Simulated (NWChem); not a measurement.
System: pyridine (C5H5N); SMILES c1ccncc1

```xyz
11

C     -0.0045     1.3880     0.0000
C     -1.2074     0.6669     0.0000
C     -1.1447    -0.7369     0.0000
N      0.0046    -1.4312     0.0000
C      1.1495    -0.7295     0.0000
C      1.2031     0.6747     0.0000
H     -0.0080     2.4890     0.0000
H     -2.1806     1.1807     0.0000
H     -2.0762    -1.3319     0.0000
H      2.0848    -1.3184     0.0000
H      2.1729     1.1947     0.0000
```
Atoms are numbered in this order, from 1.

Results from NWChem. Pople sets run with spherical d functions. All runs use the structure optimised with PBE-D3(BJ)/def2-SVP. Static field.

Order these by “anisotropy (bohr³)”, lowest first: PBE/def2-SVP; PBE/6-31+G*; PBE/6-31G*.

PBE/6-31+G* (38.3), PBE/def2-SVP (43.0), PBE/6-31G* (46.9)
